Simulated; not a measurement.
A run for the program: R-SVWN5/def2-TZVPPD on H2O (SMILES O) with ghost functions. Files ending in .json are basis or fitting sets from the Basis Set Exchange.

Input:
```yaml
crystal:
  periodic: [false, false, false]
  atoms:
    - {symbol: O, position_ang: [0.29613357, -0.40781588, -0.45556961]}
    - {symbol: H, position_ang: [0.14804266, -0.30083152, 0.49153528]}
    - {symbol: H, position_ang: [0.36417934, 0.48595779, -0.80543527]}
basis:
  gaussian:
    orbitals: def2-TZVPPD.json
    ghost_atoms:
      - {symbol: C, position_ang: [-0.04134313, -0.09566330, 2.79912742]}
      - {symbol: O, position_ang: [-0.09138423, -0.09449457, 3.92104269]}
hamiltonian:
  xc: {name: SVWN5}
scf: {lower_state_search: off}
```

Q: What total energy does the run end on?

A: -75.9080 hartree.
